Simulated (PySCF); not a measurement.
Homolysis of 2-sulfanylacetonitrile, bond by bond

Parent: 2-sulfanylacetonitrile, `N#CCS` (C2H3NS). Numbering: `[N:1]#[C:2][CH2:3][SH:4]`

Energies: M06-2X/def2-TZVP (PySCF, density fitting, integration grid level 3) on PBE0-D3(BJ)/def2-SVP structures. Thermal corrections: PBE0-D3(BJ)/def2-SVP frequencies, unscaled, ideal gas at 298.15 K and 1 bar, quasi-RRHO entropy.

```tsv
bond	r / Å	radicals	BDE(298 K) / eV	BDFE / eV	D₀ / eV	Dₑ / eV
C3–S4	1.823	[CH2]C#N + SH•	2.83	2.36	2.77	3.00
C3–H	1.101	N#C[CH]S + H•	3.73	3.36	3.66	4.02
S4–H	1.351	N#CC[S] + H•	3.74	3.39	3.69	3.96
```

Homolysis to relaxed radicals in the gas phase; the table need not hold every single bond outside rings.

Weakest of these: C3–S4 (2.83 eV); highest value: S4–H (3.74 eV).

Caveats: the order of C3–H and S4–H is undecided: the gaps lie inside the method's error (some 10 kJ/mol, one structure a species); radicals beside a multiple bond are drawn in one resonance form, and their spin spreads.

Run time: the PySCF run behind this (7 atoms in its input) took 4.5 min of wall time on one thread of Arm Neoverse V1, with a peak memory of 0.55 GiB. The host was shared with other jobs, which can slow a run.
